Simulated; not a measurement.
# C₃H₁₂S₃: geometry at several levels, part 3 of 4

Aim: geometry at several levels, for C₃H₁₂S₃, with the cost of each level.

Gaussian bases. The steps go on from the part before.

## 4. Relaxation, HF/6-31G*

File input.yaml:

```yaml
crystal:
  periodic: [false, false, false]
  atoms:
    - { symbol: C, position_ang: [0.8568593, -1.00725205, -2.11829993] }
    - { symbol: S, position_ang: [0.21525254, -1.96665987, -0.69979772] }
    - { symbol: C, position_ang: [1.40911711, -0.12625158, 2.93278714] }
    - { symbol: S, position_ang: [2.19666156, 0.37742499, 1.36066796] }
    - { symbol: C, position_ang: [-1.24435139, 2.17694858, -0.99287645] }
    - { symbol: S, position_ang: [-1.3175797, 1.21713946, 0.56242661] }
    - { symbol: H, position_ang: [0.05390444, -0.77746986, -2.8449404] }
    - { symbol: H, position_ang: [1.3443809, -0.06826512, -1.78725129] }
    - { symbol: H, position_ang: [1.61415353, -1.63918192, -2.61979245] }
    - { symbol: H, position_ang: [-0.63842806, -0.97773767, -0.24475563] }
    - { symbol: H, position_ang: [1.6402251, 0.65973579, 3.67628701] }
    - { symbol: H, position_ang: [0.30798589, -0.20551096, 2.83207614] }
    - { symbol: H, position_ang: [1.81932211, -1.08873684, 3.29347021] }
    - { symbol: H, position_ang: [1.71618085, -0.69707634, 0.62912747] }
    - { symbol: H, position_ang: [-0.88469492, 3.20789582, -0.81000095] }
    - { symbol: H, position_ang: [-0.60363946, 1.68699744, -1.75074193] }
    - { symbol: H, position_ang: [-2.27767041, 2.22866896, -1.38528714] }
    - { symbol: H, position_ang: [0.04596062, 1.21501117, 0.81072133] }
basis:
  gaussian: { orbitals: "6-31G*" }
hamiltonian:
  xc: hf
relax:
  f_tol: 0.004
  max_steps: 150
```

Command:

```
dft run input.yaml --threads 4 --pin off --max-ram 10240MiB --backend cpu --events-out ev --progress --plain --runs-dir out
```

The log of the run:

```text
Warning: RAYON_NUM_THREADS=4 ignored (pool sized by the plan → 4); use --threads N
The last accepted step is kept in <dir> (removed where the run ends without a failure and the disk answers)
Engine: dft, aarch64-unknown-linux-gnu
Functional definition: HF
  exchange = exact_x
  correlation = 0
1431 factors; integrals over basis functions are off by at most 4.8e-4 eV
mean field evaluation 1: about -35728.3114 eV, gradient 2.5e1 eV
mean field evaluation 2: about -35728.4505 eV, gradient 2.6e1 eV
mean field evaluation 4: about -35730.7310 eV, gradient 2.2e0 eV
mean field evaluation 8: about -35730.7539 eV, gradient 1.9e-1 eV
mean field -35730.75416217 eV, -1313.0809962848 hartree, gradient 1.7e-5 eV, S^2 0.000000; 0 other end points of the search recorded, 0 dependent functions left out
the calculation of the forces begins
reference -35730.75416217 eV, -1313.0809962848 hartree; 39, 39 occupied and 87, 87 virtual orbitals, 1431 factors
relax step   1: F+E_penalty+E_count = -35730.75416217 eV  Δ(F+E_penalty+E_count) = +0.000e0 eV  max|allowed force component| = 1.602e0 eV/Å  Δτ_max = 0.0000 Å  (34 SCF iters, accepted)
these checks for a lower state are left out or cut short: starts, cluster_reference, orbital_swaps, neighbouring_geometries, increment
1431 factors; integrals over basis functions are off by at most 4.7e-4 eV
mean field evaluation 16: about -35731.2274 eV, gradient 9.4e-4 eV
mean field -35731.22735501 eV, -1313.0983858009 hartree, gradient 2.7e-5 eV, S^2 0.000000; 0 other end points of the search recorded, 0 dependent functions left out
the calculation of the forces begins
reference -35731.22735501 eV, -1313.0983858009 hartree; 39, 39 occupied and 87, 87 virtual orbitals, 1431 factors
relax step   2: F+E_penalty+E_count = -35731.22735501 eV  Δ(F+E_penalty+E_count) = -4.732e-1 eV  max|allowed force component| = 6.948e-1 eV/Å  Δτ_max = 0.1948 Å  (31 SCF iters, accepted)
these checks for a lower state are left out or cut short: starts, cluster_reference, orbital_swaps, neighbouring_geometries, increment
1431 factors; integrals over basis functions are off by at most 4.7e-4 eV
mean field -35731.32203952 eV, -1313.1018653926 hartree, gradient 1.8e-5 eV, S^2 0.000000; 0 other end points of the search recorded, 0 dependent functions left out
the calculation of the forces begins
reference -35731.32203952 eV, -1313.1018653926 hartree; 39, 39 occupied and 87, 87 virtual orbitals, 1431 factors
relax step   3: F+E_penalty+E_count = -35731.32203952 eV  Δ(F+E_penalty+E_count) = -9.468e-2 eV  max|allowed force component| = 2.480e-1 eV/Å  Δτ_max = 0.1523 Å  (32 SCF iters, accepted)
[... from here on, the SCF cycles and remarks between the steps are left out ...]
relax step   4: F+E_penalty+E_count = -35731.35806994 eV  Δ(F+E_penalty+E_count) = -3.603e-2 eV  max|allowed force component| = 3.015e-1 eV/Å  Δτ_max = 0.2000 Å  (31 SCF iters, accepted)
relax step   5: F+E_penalty+E_count = -35731.37052089 eV  Δ(F+E_penalty+E_count) = -1.245e-2 eV  max|allowed force component| = 1.129e-1 eV/Å  Δτ_max = 0.0589 Å  (33 SCF iters, accepted)
relax step   6: F+E_penalty+E_count = -35731.37784355 eV  Δ(F+E_penalty+E_count) = -7.323e-3 eV  max|allowed force component| = 4.665e-2 eV/Å  Δτ_max = 0.0872 Å  (32 SCF iters, accepted)
relax step   7: F+E_penalty+E_count = -35731.37999212 eV  Δ(F+E_penalty+E_count) = -2.149e-3 eV  max|allowed force component| = 5.108e-2 eV/Å  Δτ_max = 0.0616 Å  (32 SCF iters, accepted)
relax step   8: F+E_penalty+E_count = -35731.38180804 eV  Δ(F+E_penalty+E_count) = -1.816e-3 eV  max|allowed force component| = 4.625e-2 eV/Å  Δτ_max = 0.0813 Å  (32 SCF iters, accepted)
relax step   9: F+E_penalty+E_count = -35731.38393308 eV  Δ(F+E_penalty+E_count) = -2.125e-3 eV  max|allowed force component| = 1.198e-1 eV/Å  Δτ_max = 0.1463 Å  (31 SCF iters, accepted)
relax step  10: F+E_penalty+E_count = -35731.38552624 eV  Δ(F+E_penalty+E_count) = -1.593e-3 eV  max|allowed force component| = 1.250e-1 eV/Å  Δτ_max = 0.0546 Å  (32 SCF iters, accepted)
relax step  11: F+E_penalty+E_count = -35731.38768345 eV  Δ(F+E_penalty+E_count) = -2.157e-3 eV  max|allowed force component| = 1.361e-1 eV/Å  Δτ_max = 0.0902 Å  (32 SCF iters, accepted)
relax step  12: F+E_penalty+E_count = -35731.38899894 eV  Δ(F+E_penalty+E_count) = -1.315e-3 eV  max|allowed force component| = 1.267e-1 eV/Å  Δτ_max = 0.0789 Å  (31 SCF iters, accepted)
relax step  13: F+E_penalty+E_count = -35731.39030126 eV  Δ(F+E_penalty+E_count) = -1.302e-3 eV  max|allowed force component| = 1.213e-1 eV/Å  Δτ_max = 0.0947 Å  (31 SCF iters, accepted)
relax step  14: F+E_penalty+E_count = -35731.39138834 eV  Δ(F+E_penalty+E_count) = -1.087e-3 eV  max|allowed force component| = 1.061e-1 eV/Å  Δτ_max = 0.0887 Å  (31 SCF iters, accepted)
relax step  15: F+E_penalty+E_count = -35731.39246849 eV  Δ(F+E_penalty+E_count) = -1.080e-3 eV  max|allowed force component| = 8.715e-2 eV/Å  Δτ_max = 0.0644 Å  (32 SCF iters, accepted)
relax step  16: F+E_penalty+E_count = -35731.39373323 eV  Δ(F+E_penalty+E_count) = -1.265e-3 eV  max|allowed force component| = 7.875e-2 eV/Å  Δτ_max = 0.0972 Å  (31 SCF iters, accepted)
relax step  17: F+E_penalty+E_count = -35731.39467085 eV  Δ(F+E_penalty+E_count) = -9.376e-4 eV  max|allowed force component| = 9.915e-2 eV/Å  Δτ_max = 0.1125 Å  (31 SCF iters, accepted)
relax step  18: F+E_penalty+E_count = -35731.39546699 eV  Δ(F+E_penalty+E_count) = -7.961e-4 eV  max|allowed force component| = 9.554e-2 eV/Å  Δτ_max = 0.0534 Å  (31 SCF iters, accepted)
relax step  19: F+E_penalty+E_count = -35731.39641526 eV  Δ(F+E_penalty+E_count) = -9.483e-4 eV  max|allowed force component| = 6.481e-2 eV/Å  Δτ_max = 0.0812 Å  (31 SCF iters, accepted)
relax step  20: F+E_penalty+E_count = -35731.39703568 eV  Δ(F+E_penalty+E_count) = -6.204e-4 eV  max|allowed force component| = 9.154e-2 eV/Å  Δτ_max = 0.1087 Å  (32 SCF iters, accepted)
relax step  21: F+E_penalty+E_count = -35731.39752516 eV  Δ(F+E_penalty+E_count) = -4.895e-4 eV  max|allowed force component| = 9.232e-2 eV/Å  Δτ_max = 0.0181 Å  (26 SCF iters, accepted)
relax step  22: F+E_penalty+E_count = -35731.39804689 eV  Δ(F+E_penalty+E_count) = -5.217e-4 eV  max|allowed force component| = 2.198e-3 eV/Å  Δτ_max = 0.0217 Å  (26 SCF iters, accepted)
relax step  23: F+E_penalty+E_count = -35731.39859247 eV  Δ(F+E_penalty+E_count) = -5.456e-4 eV  max|allowed force component| = 5.442e-2 eV/Å  Δτ_max = 0.0758 Å  (32 SCF iters, accepted)
relax step  24: F+E_penalty+E_count = -35731.39844775 eV  Δ(F+E_penalty+E_count) = +1.447e-4 eV  max|allowed force component| = 1.446e-1 eV/Å  Δτ_max = 0.1064 Å  (31 SCF iters, rejected (line search))
relax step  25: F+E_penalty+E_count = -35731.39910779 eV  Δ(F+E_penalty+E_count) = -5.153e-4 eV  max|allowed force component| = 3.171e-2 eV/Å  Δτ_max = 0.0517 Å  (32 SCF iters, accepted)
relax step  26: F+E_penalty+E_count = -35731.39950420 eV  Δ(F+E_penalty+E_count) = -3.964e-4 eV  max|allowed force component| = 7.175e-2 eV/Å  Δτ_max = 0.0972 Å  (31 SCF iters, accepted)
relax step  27: F+E_penalty+E_count = -35731.39991418 eV  Δ(F+E_penalty+E_count) = -4.100e-4 eV  max|allowed force component| = 5.001e-2 eV/Å  Δτ_max = 0.0171 Å  (32 SCF iters, accepted)
relax step  28: F+E_penalty+E_count = -35731.40036510 eV  Δ(F+E_penalty+E_count) = -4.509e-4 eV  max|allowed force component| = 3.935e-2 eV/Å  Δτ_max = 0.0469 Å  (32 SCF iters, accepted)
relax step  29: F+E_penalty+E_count = -35731.40015649 eV  Δ(F+E_penalty+E_count) = +2.086e-4 eV  max|allowed force component| = 1.290e-1 eV/Å  Δτ_max = 0.1256 Å  (31 SCF iters, rejected (line search))
relax step  30: F+E_penalty+E_count = -35731.40085938 eV  Δ(F+E_penalty+E_count) = -4.943e-4 eV  max|allowed force component| = 2.355e-2 eV/Å  Δτ_max = 0.0613 Å  (31 SCF iters, accepted)
relax step  31: F+E_penalty+E_count = -35731.40086093 eV  Δ(F+E_penalty+E_count) = -1.556e-6 eV  max|allowed force component| = 7.913e-2 eV/Å  Δτ_max = 0.0998 Å  (31 SCF iters, accepted)
relax step  32: F+E_penalty+E_count = -35731.40143681 eV  Δ(F+E_penalty+E_count) = -5.759e-4 eV  max|allowed force component| = 2.306e-2 eV/Å  Δτ_max = 0.0146 Å  (26 SCF iters, accepted)
relax step  33: F+E_penalty+E_count = -35731.40154905 eV  Δ(F+E_penalty+E_count) = -1.122e-4 eV  max|allowed force component| = 2.075e-2 eV/Å  Δτ_max = 0.0173 Å  (25 SCF iters, accepted)
relax step  34: F+E_penalty+E_count = -35731.40180126 eV  Δ(F+E_penalty+E_count) = -2.522e-4 eV  max|allowed force component| = 8.701e-3 eV/Å  Δτ_max = 0.0433 Å  (32 SCF iters, accepted)
relax step  35: F+E_penalty+E_count = -35731.39722537 eV  Δ(F+E_penalty+E_count) = +4.576e-3 eV  max|allowed force component| = 2.766e-1 eV/Å  Δτ_max = 0.1951 Å  (30 SCF iters, rejected (line search))
relax step  36: F+E_penalty+E_count = -35731.40181368 eV  Δ(F+E_penalty+E_count) = -1.242e-5 eV  max|allowed force component| = 9.715e-3 eV/Å  Δτ_max = 0.0033 Å  (24 SCF iters, accepted)
relax step  37: F+E_penalty+E_count = -35731.40206055 eV  Δ(F+E_penalty+E_count) = -2.469e-4 eV  max|allowed force component| = 1.639e-2 eV/Å  Δτ_max = 0.0569 Å  (32 SCF iters, accepted)
relax step  38: F+E_penalty+E_count = -35731.40199284 eV  Δ(F+E_penalty+E_count) = +6.771e-5 eV  max|allowed force component| = 7.385e-2 eV/Å  Δτ_max = 0.0780 Å  (31 SCF iters, rejected (line search))
relax step  39: F+E_penalty+E_count = -35731.40221689 eV  Δ(F+E_penalty+E_count) = -1.563e-4 eV  max|allowed force component| = 2.098e-2 eV/Å  Δτ_max = 0.0376 Å  (32 SCF iters, accepted)
relax step  40: F+E_penalty+E_count = -35731.40221036 eV  Δ(F+E_penalty+E_count) = +6.526e-6 eV  max|allowed force component| = 5.434e-2 eV/Å  Δτ_max = 0.0732 Å  (31 SCF iters, rejected (line search))
relax step  41: F+E_penalty+E_count = -35731.40234396 eV  Δ(F+E_penalty+E_count) = -1.271e-4 eV  max|allowed force component| = 1.804e-2 eV/Å  Δτ_max = 0.0355 Å  (32 SCF iters, accepted)
relax step  42: F+E_penalty+E_count = -35731.40241897 eV  Δ(F+E_penalty+E_count) = -7.501e-5 eV  max|allowed force component| = 2.419e-2 eV/Å  Δτ_max = 0.0364 Å  (32 SCF iters, accepted)
relax step  43: F+E_penalty+E_count = -35731.40245623 eV  Δ(F+E_penalty+E_count) = -3.726e-5 eV  max|allowed force component| = 1.977e-2 eV/Å  Δτ_max = 0.0158 Å  (25 SCF iters, accepted)
relax step  44: F+E_penalty+E_count = -35731.40250767 eV  Δ(F+E_penalty+E_count) = -5.145e-5 eV  max|allowed force component| = 1.826e-2 eV/Å  Δτ_max = 0.0211 Å  (32 SCF iters, accepted)
relax step  45: F+E_penalty+E_count = -35731.40255315 eV  Δ(F+E_penalty+E_count) = -4.547e-5 eV  max|allowed force component| = 8.647e-3 eV/Å  Δτ_max = 0.0257 Å  (32 SCF iters, accepted)
relax step  46: F+E_penalty+E_count = -35731.40257049 eV  Δ(F+E_penalty+E_count) = -1.734e-5 eV  max|allowed force component| = 6.511e-3 eV/Å  Δτ_max = 0.0176 Å  (32 SCF iters, accepted)
relax step  47: F+E_penalty+E_count = -35731.40257898 eV  Δ(F+E_penalty+E_count) = -8.495e-6 eV  max|allowed force component| = 4.605e-3 eV/Å  Δτ_max = 0.0106 Å  (26 SCF iters, accepted)
relax step  48: F+E_penalty+E_count = -35731.40258932 eV  Δ(F+E_penalty+E_count) = -1.034e-5 eV  max|allowed force component| = 3.769e-3 eV/Å  Δτ_max = 0.0141 Å  (26 SCF iters, accepted)
relax step  49: F+E_penalty+E_count = -35731.40259655 eV  Δ(F+E_penalty+E_count) = -7.230e-6 eV  max|allowed force component| = 2.444e-3 eV/Å  Δτ_max = 0.0117 Å  (26 SCF iters, accepted)
these checks for a lower state are left out or cut short: starts, cluster_reference, orbital_swaps, neighbouring_geometries, increment
1431 factors; integrals over basis functions are off by at most 6.8e-4 eV
mean field -35731.40260446 eV, -1313.1048260992 hartree, gradient 2.0e-5 eV, S^2 0.000000; 0 other end points of the search recorded, 0 dependent functions left out
the calculation of the forces begins
reference -35731.40260446 eV, -1313.1048260992 hartree; 39, 39 occupied and 87, 87 virtual orbitals, 1431 factors
relax step  50: F+E_penalty+E_count = -35731.40260446 eV  Δ(F+E_penalty+E_count) = -7.904e-6 eV  max|allowed force component| = 3.087e-3 eV/Å  Δτ_max = 0.0158 Å  (25 SCF iters, accepted)
1431 factors; integrals over basis functions are off by at most 6.8e-4 eV
mean field evaluation 352: about -35731.4017 eV, gradient 5.2e-1 eV
mean field -35731.40260446 eV, -1313.1048260992 hartree, gradient 2.0e-5 eV, S^2 0.000000; 1 other end points of the search recorded, 0 dependent functions left out
the calculation of the forces begins
reference -35731.40260446 eV, -1313.1048260992 hartree; 39, 39 occupied and 87, 87 virtual orbitals, 1431 factors
Total energy: -35731.40260446 eV, -1313.1048260992 hartree
Atom 0 at     0.898453    -1.831378    -2.477778 Å, force     0.000692     0.000256    -0.000659 eV/Å
Atom 1 at     0.628887    -2.586738    -0.845487 Å, force     0.000090    -0.001193     0.001704 eV/Å
Atom 2 at     1.648514    -0.187041     3.380106 Å, force    -0.000351     0.000419    -0.000769 eV/Å
Atom 3 at     2.286561     0.612173     1.877027 Å, force     0.000021    -0.000072     0.000821 eV/Å
Atom 4 at    -1.589314     3.215438    -0.894461 Å, force    -0.000972     0.003087     0.000166 eV/Å
Atom 5 at    -1.324000     1.448242    -0.563103 Å, force     0.000194    -0.002570     0.000810 eV/Å
Atom 6 at     0.289171    -2.310212    -3.231020 Å, force    -0.000894    -0.000449    -0.000846 eV/Å
Atom 7 at     0.691349    -0.771518    -2.452617 Å, force    -0.000296     0.001249    -0.000063 eV/Å
Atom 8 at     1.940714    -1.983898    -2.723171 Å, force     0.000229     0.000238     0.000416 eV/Å
Atom 9 at    -0.645560    -2.250843    -0.697057 Å, force    -0.000044     0.000238    -0.000178 eV/Å
Atom 10 at     1.696352     0.548841     4.171194 Å, force    -0.000105     0.000036    -0.000524 eV/Å
Atom 11 at     0.620777    -0.496246     3.252087 Å, force     0.000702     0.000225     0.000099 eV/Å
Atom 12 at     2.257030    -1.036326     3.656488 Å, force    -0.000296    -0.000447    -0.000135 eV/Å
Atom 13 at     2.133514    -0.411760     1.048130 Å, force     0.000038    -0.000197     0.000113 eV/Å
Atom 14 at    -1.841933     3.747938     0.011556 Å, force     0.000547    -0.000672    -0.000681 eV/Å
Atom 15 at    -0.718754     3.661952    -1.353750 Å, force    -0.000669     0.000177     0.000096 eV/Å
Atom 16 at    -2.421032     3.284144    -1.582335 Å, force     0.001034    -0.000530    -0.000058 eV/Å
Atom 17 at    -0.297091     1.562911     0.268010 Å, force     0.000081     0.000207    -0.000311 eV/Å
Dipole moment:    -0.165155     0.224986    -0.072329 e Å
```

It took 2.2 min on 4 threads of Arm Neoverse N1, shared host; peak memory 0.33 GiB.

Step by step:

```
step  E - E(step 1) (eV)  largest force component (eV/Å)
   1              0.0000                          1.6025
   2             -0.4732                          0.6948
   3             -0.5679                          0.2480
   4             -0.6039                          0.3015
   5             -0.6164                          0.1129
   6             -0.6237                          0.0466
   7             -0.6258                          0.0511
   8             -0.6276                          0.0463
   9             -0.6298                          0.1198
  10             -0.6314                          0.1250
  11             -0.6335                          0.1361
  12             -0.6348                          0.1267
  13             -0.6361                          0.1213
  14             -0.6372                          0.1061
  15             -0.6383                          0.0872
  16             -0.6396                          0.0787
  17             -0.6405                          0.0991
  18             -0.6413                          0.0955
  19             -0.6423                          0.0648
  20             -0.6429                          0.0915
  21             -0.6434                          0.0923
  22             -0.6439                          0.0022
  23             -0.6444                          0.0544
  24             -0.6443                          0.1446
  25             -0.6449                          0.0317
  26             -0.6453                          0.0718
  27             -0.6458                          0.0500
  28             -0.6462                          0.0393
  29             -0.6460                          0.1290
  30             -0.6467                          0.0236
  31             -0.6467                          0.0791
  32             -0.6473                          0.0231
  33             -0.6474                          0.0208
  34             -0.6476                          0.0087
  35             -0.6431                          0.2766
  36             -0.6477                          0.0097
  37             -0.6479                          0.0164
  38             -0.6478                          0.0739
  39             -0.6481                          0.0210
  40             -0.6480                          0.0543
  41             -0.6482                          0.0180
  42             -0.6483                          0.0242
  43             -0.6483                          0.0198
  44             -0.6483                          0.0183
  45             -0.6484                          0.0086
  46             -0.6484                          0.0065
  47             -0.6484                          0.0046
  48             -0.6484                          0.0038
  49             -0.6484                          0.0024
  50             -0.6484                          0.0031
```

Step 1 is the start. Steps 24, 29, 35, 38, 40 were tried and not accepted.

Before: Bond lengths (14 of 15 bonds, heavy atoms first): C1–S2 1.829 Å, C3–S4 1.829 Å, C5–S6 1.829 Å, C1–H7 1.107 Å, C1–H8 1.109 Å, C1–H9 1.106 Å, S2–H10 1.383 Å, C3–H11 1.106 Å, C3–H12 1.109 Å, C3–H13 1.107 Å, S4–H14 1.386 Å, C5–H15 1.107 Å, C5–H16 1.107 Å, C5–H17 1.107 Å. Angles (14 of 21 angles, heavy atoms first): C1–S2–H10 95.5°, S2–C1–H7 111.3°, S2–C1–H8 111.5°, S2–C1–H9 107.0°, C3–S4–H14 95.2°, S4–C3–H11 107.0°, S4–C3–H12 111.7°, S4–C3–H13 111.1°, C5–S6–H18 96.5°, S6–C5–H15 111.2°, S6–C5–H16 111.9°, S6–C5–H17 106.8°, H7–C1–H8 109.8°, H7–C1–H9 108.5°.

After: Bond lengths (14 of 15 bonds, heavy atoms first): C1–S2 1.819 Å, C3–S4 1.818 Å, C5–S6 1.817 Å, C1–H7 1.081 Å, C1–H8 1.080 Å, C1–H9 1.082 Å, S2–H10 1.326 Å, C3–H11 1.081 Å, C3–H12 1.081 Å, C3–H13 1.081 Å, S4–H14 1.326 Å, C5–H15 1.081 Å, C5–H16 1.081 Å, C5–H17 1.082 Å. Angles (14 of 21 angles, heavy atoms first): C1–S2–H10 97.9°, S2–C1–H7 111.0°, S2–C1–H8 111.0°, S2–C1–H9 106.7°, C3–S4–H14 97.9°, S4–C3–H11 106.9°, S4–C3–H12 111.2°, S4–C3–H13 111.1°, C5–S6–H18 98.2°, S6–C5–H15 111.1°, S6–C5–H16 111.2°, S6–C5–H17 106.9°, H7–C1–H8 110.1°, H7–C1–H9 108.8°.

(Continued in part 4 of 4.)
